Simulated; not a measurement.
Rutile TiO₂, treated with PBE (PAW).

A relaxed, unreconstructed slab of the (101) face has 36 atoms, two equal faces of 25.580 Å² each and an energy of -43661.0364 eV. A bulk cell of 12 atoms with the same orientation and in-plane k mesh has -14554.6546 eV. Energies are extrapolated to zero smearing.

Run with plane-wave cutoff 500 eV, 6×6×1 k mesh (along the axes of the cell as run), gaussian smearing 0.02 eV, scalar-relativistic PAW data made under PBE.

Worked out: γ = (E_slab − N E_bulk per atom)/2A = [-43661.0364 − 36 × (-14554.6546/12)]/(2 × 25.580) = 0.0572 eV/Å². With 16.022 J/m² per eV/Å² this is 0.92 J/m², or 1.46 eV per surface cell and face.
